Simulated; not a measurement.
Input file:

```yaml
crystal:
  periodic: [false, false, false]
  atoms:
    - {symbol: F, position_ang: [0.000000, 0.084867, 1.398020]}
    - {symbol: Ga, position_ang: [0.000000, -0.042993, -0.364625]}
    - {symbol: H, position_ang: [0.000000, 1.374322, -1.128426]}
basis:
  gaussian: {orbitals: cc-pVDZ}
total_charge: 1
magnetization: {spin_polarized: false, initial_magnetization: 2}
correlation: {method: sc_nevpt2, electrons: outside_noble_gas, active_space: {window: {electrons: 2, orbitals: 3}, states: [{multiplicity: 3, weights: [1, 1, 1, 1]}]}}
```

```sh
$ dft run in.yaml --threads 1 --pin off --events-out ev --progress --plain --max-ram 2393MiB
```

Log:

```
860 factors; integrals over basis functions are off by at most 2.0e-7 eV
mean field evaluation 1: about -55033.4065 eV, gradient 6.9e1 eV
mean field evaluation 2: about -55033.4519 eV, gradient 6.8e1 eV
mean field evaluation 4: about -55041.6868 eV, gradient 2.5e1 eV
mean field evaluation 8: about -55043.4926 eV, gradient 1.3e0 eV
mean field evaluation 16: about -55037.0117 eV, gradient 4.5e1 eV
mean field evaluation 32: about -55043.4301 eV, gradient 1.1e0 eV
mean field evaluation 64: about -55043.2917 eV, gradient 3.4e-1 eV
mean field evaluation 96: about -55034.2879 eV, gradient 4.4e1 eV
mean field evaluation 128: about -55043.2052 eV, gradient 1.7e0 eV
mean field evaluation 160: about -55011.2434 eV, gradient 1.1e2 eV
mean field -55043.50211933 eV, -2022.8113930597 hartree, gradient 1.9e-6 eV, S^2 2.000000; 11 other end points of the search recorded, 0 dependent functions left out
reference -55043.50211933 eV, -2022.8113930597 hartree; 21, 19 occupied and 25, 27 virtual orbitals, 860 factors
Error: 4 states are sought, and the space of determinants holds 3 states of this symmetry and spin
```

The run gave no result to rely on (stopped by an error).

Ran on 1 thread of Arm Neoverse V1, shared host: 3.7 s wall, 0.19 GiB peak host memory.
